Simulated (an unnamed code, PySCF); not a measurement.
Ligands exchanged one at a time, C Br-H. All species are isolated molecules in the gas phase. Strings in code marks are SMILES.

Quantity: redistribution energy (mixed species minus the weighted end members), in kcal/mol.

Level 1: frozen-core CCSD(T)/cc-pVTZ // ωB97X-D3(BJ)/def2-TZVP (unnamed code)
Level 2: PBE-D3(BJ)/def2-TZVP // ωB97X-D3(BJ)/def2-TZVP (PySCF)
Level 3: ωB97X-D3(BJ)/def2-TZVP (PySCF)
Level 4: frozen-core MP2/cc-pVTZ // ωB97X-D3(BJ)/def2-TZVP (unnamed code)

```
species                               level 2  level 3  level 4
------------------------------------  -------  -------  -------
2 of 4 Br replaced by H: `BrCBr`        -4.61    -4.15    -3.03
1 of 4 Br replaced by H: `BrC(Br)Br`    -4.32    -3.62    -2.89
```

Question: What does level 1 give for each?

Answer: 
- 2 of 4 Br replaced by H: `BrCBr`: -5.18
- 1 of 4 Br replaced by H: `BrC(Br)Br`: -4.53
